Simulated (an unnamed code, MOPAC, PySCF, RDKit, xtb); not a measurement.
Pair of molecules: CH4O (SMILES CO) (first 6 atoms) with CH4O (SMILES CO); geometry from B3LYP-D3(BJ)/def2-TZVP, rigid monomers moved along the line of their centres of mass till O2···H12 is 3.36 Å.
(charge 0, multiplicity 1):
```
atom    x (Å)    y (Å)    z (Å)
----  -------  -------  -------
C      0.3047  -0.5928  -0.1516
O     -0.6332   0.2390   0.5350
H      0.0647  -1.6530  -0.0359
H      1.2762  -0.4058   0.3010
H      0.3547  -0.3419  -1.2145
H     -1.5125   0.0886   0.1731
C      0.6394   0.5634   5.4210
O     -0.0509  -0.4653   4.7383
H      1.5492   0.8766   4.8935
H      0.9307   0.1727   6.3964
H      0.0130   1.4496   5.5808
H     -0.3011  -0.1363   3.8600
```

Interaction energies are E(AB) − E(A) − E(B) at the monomers' geometry in the complex; basis-set methods are counterpoise corrected. Rows marked so take none. RDKit's UFF carries no charges.

Frozen-core correlation. Rows in 6-31G* carry no dispersion term and start afresh at each structure (6-31G* with six Cartesian d functions). The state that PM3 reach isn't checked.

Run with the unnamed code with Gaussian orbitals; MOPAC for PM3 (differences of heats of formation); PySCF for 6-31G* rows; RDKit for the force fields; xtb for the GFN methods.

| level | interaction energy (kcal/mol) |
|---|---|
| UFF | -0.31 |
| GFN-FF | -1.44 |
| PM3 | -0.69 |
| GFN2-xTB | -1.54 |
| PBE/def2-TZVPPD | -1.43 |
| M06-2X/6-31G* (no counterpoise) | ___ |
| wB97X-V/def2-TZVPPD | -1.59 |
| MP2/aug-cc-pVDZ | -1.56 |
| CCSD(T)/aug-cc-pVDZ | -1.55 |

Some entries are withheld; supply them.


- M06-2X/6-31G* (no counterpoise), interaction energy (kcal/mol): -1.90
